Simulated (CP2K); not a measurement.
# CH6N2 (methylhydrazine): a first try and a second

Wanted: energy and forces of CH6N2 (methylhydrazine), DFTB3-DIAG-D3(BJ).

Program for the calculation: CP2K 2026.2.

1 further run of the same task is left out (set aside as unsound or not needed).

## Step 1: The system as given

The species is CH6N2 (9 atoms), meant as a singlet with charge 0. As SMILES, `CNN`. The shape is that of a PBE0-D4/def2-TZVP optimisation. This is one conformer, not always the lowest.

Bond lengths: C1–N2 1.445 Å, N2–N3 1.411 Å, C1–H4 1.102 Å, C1–H5 1.092 Å, C1–H6 1.091 Å, N2–H7 1.015 Å, N3–H8 1.017 Å, N3–H9 1.010 Å. Some angles: C1–N2–N3 110.6°, C1–N2–H7 109.7°, N3–N2–H7 111.5°, N2–C1–H4 114.0°, N2–C1–H5 108.8°, N2–C1–H6 109.0°, N2–N3–H8 112.5°, N2–N3–H9 108.7°, H4–C1–H5 108.3°, H4–C1–H6 107.9°.

## Step 2: Try one

Contents of molecule.pdb:

```
HETATM    1 C    MOL A   1      -0.632   0.773  -0.417  1.00  0.00           C
HETATM    2 N    MOL A   1       0.617   0.174  -0.007  1.00  0.00           N
HETATM    3 N    MOL A   1       0.387  -0.878   0.905  1.00  0.00           N
HETATM    4 H    MOL A   1      -1.339   0.064  -0.877  1.00  0.00           H
HETATM    5 H    MOL A   1      -0.423   1.566  -1.138  1.00  0.00           H
HETATM    6 H    MOL A   1      -1.119   1.213   0.455  1.00  0.00           H
HETATM    7 H    MOL A   1       1.126  -0.147  -0.824  1.00  0.00           H
HETATM    8 H    MOL A   1       0.165  -1.755   0.440  1.00  0.00           H
HETATM    9 H    MOL A   1       1.218  -1.010   1.464  1.00  0.00           H
END
```

Contents of calc.inp:

```
&GLOBAL
 PROJECT_NAME calc
 RUN_TYPE ENERGY_FORCE
 PRINT_LEVEL MEDIUM
&END

&FORCE_EVAL
 METHOD QS
 &DFT
  CHARGE 0
  MULTIPLICITY 1
  &QS
   METHOD B3LYP
   EPS_DEFAULT 1.0E-10
   &DFTB
    SELF_CONSISTENT T
    DIAGONAL_DFTB3 T
    HB_SR_GAMMA T
    DISPERSION T
    &PARAMETER
     PARAM_FILE_PATH DFTB/scc
     PARAM_FILE_NAME scc_parameter
     UFF_FORCE_FIELD uff_table
     DISPERSION_TYPE D3(BJ)
     DISPERSION_PARAMETER_FILE dftd3.dat
     D3BJ_SCALING 1.0 0.5719 0.5883 3.6017
    &END
   &END
  &END
  &POISSON
   PERIODIC NONE
   POISSON_SOLVER ANALYTIC
  &END
  &SCF
   SCF_GUESS ATOMIC
   EPS_SCF 1.0E-07
   MAX_SCF 40
   &OT ON
    MINIMIZER DIIS
    PRECONDITIONER FULL_SINGLE_INVERSE
   &END
   &OUTER_SCF
    EPS_SCF 1.0E-07
    MAX_SCF 10
   &END
  &END
  &PRINT
   &MOMENTS
    PERIODIC F
    REFERENCE COM
    MAX_MOMENT 1
   &END
   &MO_CUBES
    NLUMO 5
    NHOMO -1
    WRITE_CUBE F
   &END
   &HIRSHFELD OFF
   &END
  &END
 &END
 &SUBSYS
  &CELL
   ABC [angstrom] 14.6 15.3 14.6
   PERIODIC NONE
  &END
  &TOPOLOGY
   COORD_FILE_NAME molecule.pdb
   COORD_FILE_FORMAT PDB
   CONN_FILE_FORMAT OFF
   &CENTER_COORDINATES
   &END
  &END
  &KIND C
   DFTB3_PARAM -0.1492
  &END
  &KIND N
   DFTB3_PARAM -0.1535
  &END
  &KIND H
   DFTB3_PARAM -0.1857
  &END
 &END
 &PRINT
  &FORCES ON
  &END
 &END
&END
```

The run is started by

```
$ OMP_NUM_THREADS=1 cp2k.psmp -i calc.inp > calc.out 2>&1
```

What it wrote:

```text
*******************************************************************************
 *   ___                                                                       *
 *  /   \                                                                      *
 * [ABORT]                                                                     *
 *  \___/                   invalid value for enumeration:B3LYP                *
 *    |                                                                        *
 *  O/|                                                                        *
 * /| |                                                                        *
 * / \                                     input/input_enumeration_types.F:215 *
 *******************************************************************************

 ===== Routine Calling Stack =====

            6 val_create_parsing
            5 section_vals_parse
            4 section_vals_parse
            3 section_vals_parse
            2 section_vals_parse
            1 read_input

Program received signal SIGABRT: Process abort signal.
```

Run time: 0.18 s. Hardware: 1 thread of Arm Neoverse V2, shared host.

## Step 3: Reading the log

The program refused the input.

The log says `\___/                   invalid value for enumeration:B3LYP`. The fault: the keyword for the method is given a word that it doesn't take. 

## Step 4: Second attempt

molecule.pdb is that of step 2.

Contents of gas.inp:

```
&GLOBAL
 PROJECT_NAME gas
 RUN_TYPE ENERGY_FORCE
 PRINT_LEVEL MEDIUM
&END

&FORCE_EVAL
 METHOD Quickstep
 &DFT
  # Quickstep
  &QS
   METHOD DFTB
   EPS_DEFAULT 1.0E-10
   &DFTB
    SELF_CONSISTENT T
    DIAGONAL_DFTB3 T
    HB_SR_GAMMA T
    DISPERSION T
    &PARAMETER
     PARAM_FILE_PATH DFTB/scc
     PARAM_FILE_NAME scc_parameter
     UFF_FORCE_FIELD uff_table
     DISPERSION_TYPE D3(BJ)
     DISPERSION_PARAMETER_FILE dftd3.dat
     D3BJ_SCALING 1.0 0.5719 0.5883 3.6017
    &END
   &END
  &END
  # no periodic images
  &POISSON
   PERIODIC NONE
   POISSON_SOLVER ANALYTIC
  &END
  &SCF
   SCF_GUESS ATOMIC
   EPS_SCF 1.0E-07
   MAX_SCF 25
   &OT
    MINIMIZER SD
    PRECONDITIONER FULL_SINGLE_INVERSE
   &END
   &OUTER_SCF
    EPS_SCF 1.0E-07
    MAX_SCF 2
   &END
  &END
  # extra output
  &PRINT
   &MOMENTS
    PERIODIC F
    REFERENCE COM
    MAX_MOMENT 1
   &END
   &MO_CUBES
    NLUMO 5
    NHOMO -1
    WRITE_CUBE F
   &END
   &HIRSHFELD OFF
   &END
  &END
 &END
 &SUBSYS
  # box in angstrom
  &CELL
   ABC 14.6 15.3 14.6
   PERIODIC NONE
  &END
  &TOPOLOGY
   COORD_FILE_NAME molecule.pdb
   COORD_FILE_FORMAT PDB
   CONN_FILE_FORMAT OFF
   &CENTER_COORDINATES
   &END
  &END
  &KIND C
   DFTB3_PARAM -0.1492
  &END
  &KIND N
   DFTB3_PARAM -0.1535
  &END
  &KIND H
   DFTB3_PARAM -0.1857
  &END
 &END
 &PRINT
  &FORCES ON
  &END
 &END
&END
```

The run is started by

```
$ OMP_NUM_THREADS=1 cp2k.psmp gas.inp > gas.out
```

What it wrote:

```text
CP2K| version string:                                       CP2K version 2026.2
[...]
 GLOBAL| Method name                                                        CP2K
[...]
 GLOBAL| Run type                                                   ENERGY_FORCE
[...]
 *** WARNING in qs_kind_types.F:2297 :: Information provided in the input ***
 *** file regarding BASIS for KIND <C> will be ignored!                   ***
 *** WARNING in qs_kind_types.F:2297 :: Information provided in the input ***
 *** file regarding BASIS for KIND <N> will be ignored!                   ***
 *** WARNING in qs_kind_types.F:2297 :: Information provided in the input ***
 *** file regarding BASIS for KIND <H> will be ignored!                   ***
[...]
                             - Atoms:                                          9
[...]
                             - Spherical basis functions:                     18
[...]
 Number of electrons:                                                         20
[...]
     1 OT SD       0.80E-01    0.0     0.32582191        -5.9554826195 -5.96E+00
[...]
    10 OT SD       0.24E+00    0.0     0.00000007        -8.6695242115 -4.41E-13
  *** SCF run converged in    10 steps ***
[...]
 TB_DIPOLE| Moment [Debye]          0.38462810      -0.68781610      -0.68144283
 TB_DIPOLE| Derivative [a.u.]       0.00000000       0.00000000       0.00000000
 *** WARNING in qs_scf_post_tb.F:608 :: Printing of MO cube files not ***
 *** implemented for TB methods.                                      ***
 ENERGY| Total FORCE_EVAL ( QS ) energy [hartree]             -8.669524211482118
 FORCES| Atomic forces [hartree/bohr]
 FORCES|   Atom     x               y               z               |f|
 FORCES|      1  3.14087173E-03  3.64167327E-03  2.03063544E-03   5.22018579E-03
 FORCES|      2 -1.63768005E-02  7.77620221E-03  1.21923326E-02   2.18476976E-02
 FORCES|      3 -5.71456549E-03  1.61163804E-02 -1.41419863E-03   1.71579117E-02
 FORCES|      4 -2.33496627E-03 -4.55718607E-03 -2.50395208E-03   5.69998144E-03
 FORCES|      5 -1.40673054E-04  3.60071569E-03 -3.45973267E-03   4.99546720E-03
 FORCES|      6 -4.64546900E-03  2.94027644E-03  3.41768291E-03   6.47349706E-03
 FORCES|      7  1.36072684E-02 -8.54837935E-03 -2.05072886E-02   2.60534342E-02
 FORCES|      8 -4.01532982E-03 -1.15266349E-02 -8.36084675E-03   1.47949296E-02
 FORCES|      9  1.64796639E-02 -9.44304770E-03  1.86053678E-02   2.65877826E-02
 FORCES| Sum    -1.80411242E-16  1.73472348E-18 -7.97972799E-17
 FORCES| Total atomic force                                       1.97278562E-16
[...]
```

Run time: 0.54 s. Hardware: 1 thread of Arm Neoverse V2, shared host.

## Step 5: What came out

At DFTB3-DIAG-D3(BJ):

| quantity | value |
| --- | --- |
| total energy | -8.66952 Eh |
| dipole moment (from atomic charges alone) | 1.04 D |
| dispersion energy | -13.78 kJ/mol |
| largest force on an atom | 1.367 eV/Å |

What this shows: The dipole comes from point charges on the atoms alone, without atomic dipoles, so it is partial. The largest force is 1.37 eV/Å: the shape isn't a stationary point for this species at this level.
